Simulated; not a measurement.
Input file:

```yaml
crystal:
  periodic: [false, false, false]
  atoms:
    - {symbol: Si, position_ang: [0.000000, 0.021320, 0.629697]}
    - {symbol: C, position_ang: [0.000000, -0.138256, -1.256090]}
    - {symbol: H, position_ang: [0.000000, 1.053392, -2.578352]}
basis:
  gaussian: {orbitals: "6-31G*", point_charges: [{charge: -1.00, position_ang: [2.663, -0.596, 0.792]}]}
magnetization: {spin_polarized: false, initial_magnetization: 3}
correlation: {method: fic_mrcisd_q_relaxed, electrons: outside_noble_gas, active_space: {window: {electrons: 9, orbitals: 6}, states: [{multiplicity: 4, weights: [1, 0.5, 0.5, 0.5]}], root: 0}}
scf: {lower_state_search: off}
```

```sh
$ dft run in.yaml --threads 1 --pin off --events-out ev --progress --plain --max-ram 2393MiB
```

Log:

```
these checks for a lower state are left out or cut short: stability, starts, cluster_reference, orbital_swaps, neighbouring_geometries, increment
613 factors; integrals over basis functions are off by at most 1.2e-7 eV
mean field evaluation 1: about -8899.4044 eV, gradient 1.1e1 eV
mean field evaluation 2: about -8899.4335 eV, gradient 1.1e1 eV
mean field evaluation 4: about -8901.2893 eV, gradient 3.4e0 eV
mean field evaluation 8: about -8901.5917 eV, gradient 1.1e0 eV
mean field evaluation 16: about -8901.6465 eV, gradient 2.2e-6 eV
mean field -8901.64648994 eV, -327.1294747527 hartree, gradient 2.1e-6 eV, S^2 3.750000; 0 other end points of the search recorded, 0 dependent functions left out
reference -8901.64648994 eV, -327.1294747527 hartree; 12, 9 occupied and 24, 27 virtual orbitals, 613 factors
state -8901.33769574 eV, -327.1181267750 hartree
state -8899.17740162 eV, -327.0387374305 hartree
state -8898.50773425 eV, -327.0141276087 hartree
state -8896.70248547 eV, -326.9477859396 hartree
contracted CI cycle   1: correlation 0.00000000 eV, 0.0000000000 hartree, residual 1.63e1 eV
contracted CI cycle   2: correlation -4.61104659 eV, -0.1694528366 hartree, residual 3.38e0 eV
contracted CI cycle   3: correlation -4.89181036 eV, -0.1797707150 hartree, residual 1.43e0 eV
contracted CI cycle   4: correlation -4.93889259 eV, -0.1815009548 hartree, residual 7.02e-1 eV
contracted CI cycle   5: correlation -4.95250924 eV, -0.1820013575 hartree, residual 3.08e-1 eV
...
state -8901.33769574 eV, -327.1181267750 hartree; corrected -8907.02426942 eV, -327.3271045033 hartree
...
state -8899.17740162 eV, -327.0387374305 hartree; corrected -8905.68755008 eV, -327.2779809736 hartree
...
state -8898.50773425 eV, -327.0141276087 hartree; corrected -8905.07260316 eV, -327.2553820910 hartree
...
contracted CI cycle 143: correlation -5.59783598 eV, -0.2057166779 hartree, residual 7.90e-4 eV
contracted CI cycle 144: correlation -5.59783599 eV, -0.2057166785 hartree, residual 3.25e-4 eV
contracted CI cycle 145: correlation -5.59783601 eV, -0.2057166792 hartree, residual 1.39e-3 eV
contracted CI cycle 146: correlation -5.59783598 eV, -0.2057166780 hartree, residual 5.31e-4 eV
contracted CI cycle 147: correlation -5.59783599 eV, -0.2057166784 hartree, residual 3.67e-4 eV
contracted CI cycle 148: correlation -5.59783600 eV, -0.2057166786 hartree, residual 1.70e-4 eV
contracted CI cycle 149: correlation -5.59783602 eV, -0.2057166792 hartree, residual 2.15e-3 eV
contracted CI cycle 150: correlation -5.59783599 eV, -0.2057166785 hartree, residual 2.08e-4 eV
contracted CI cycle 151: correlation -5.59783600 eV, -0.2057166785 hartree, residual 1.98e-4 eV
contracted CI cycle 152: correlation -5.59783600 eV, -0.2057166786 hartree, residual 1.35e-4 eV
state -8896.70248547 eV, -326.9477859396 hartree; corrected -8904.28410198 eV, -327.2264052073 hartree
Total energy: -8907.02426942 eV, -327.3271045033 hartree
Checks for a lower state left out: stability, starts, cluster_reference, orbital_swaps, neighbouring_geometries, increment
```

Before any correction even the lowest state lies above the reference determinant, by 0.31 eV, so the averaged orbitals or the space serve it badly.

Ran on 1 thread of Arm Neoverse V2, shared host: 4.9 s wall, 0.15 GiB peak host memory.
